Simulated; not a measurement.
**1T (CdI2-type) CdI2**

Method: r²SCAN+rVV10 (PAW).

Settings: plane-wave cutoff 500 eV, 12×12×6 k mesh (along the axes of the cell as run), gaussian smearing 0.02 eV, scalar-relativistic PAW data made under PBE.

Cell (relaxed at this level):

```
CELL_PARAMETERS angstrom
      2.12279    -3.67678     0.00000
      2.12279     3.67678     0.00000
      0.00000     0.00000     6.89529
ATOMIC_POSITIONS crystal
  Cd 0.00000 0.00000 0.00000
  I  0.33333 0.66667 0.24946
  I  0.66667 0.33333 0.75054
```

| Quantity | Value |
|---|---|
| band gap | 2.78 eV (on the SCF k mesh) |

Spin–orbit coupling is not included; with these elements it can move the gap by several tenths of an eV or more.

Static lattice: no zero-point or thermal effects.

Cost on a shared machine: very roughly 5 core-minutes.

The program is a first-principles code.
